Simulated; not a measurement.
in.yaml

```yaml
crystal:
  periodic: [false, false, false]
  atoms:
    - {symbol: Li, position_ang: [0.000000, 0.000000, 0.000000]}
    - {symbol: Li, position_ang: [0.000000, 0.000000, 2.737000]}
basis:
  gaussian: {orbitals: def2-SVPD, point_charges: [{charge: 0.50, position_ang: [4.548, 0.643, 0.232]}]}
total_charge: -1
magnetization: {spin_polarized: false, initial_magnetization: 1}
correlation: {method: ccsd_t, frozen_orbitals: {Li: 20}}
output: {forces: true}
```

```sh
$ dft run in.yaml --threads 1 --pin off --events-out ev --progress --plain --max-ram 2393MiB
```

Q: How does this run end?

A: Refused. The input was made wrong on purpose (wrong frozen-orbital counts), so the run isn't a sound calculation of what was asked.
```
Error: the typed cores hold 40 orbitals of each spin, and the molecule has 4 alpha and 3 beta electrons, too few to fill them
```

The CCSD(T)/def2-SVPD run behind this (2 atoms in its input) lasted 0.03 s of wall time on one thread of Arm Neoverse V1. The host was shared, and the program was a development build.
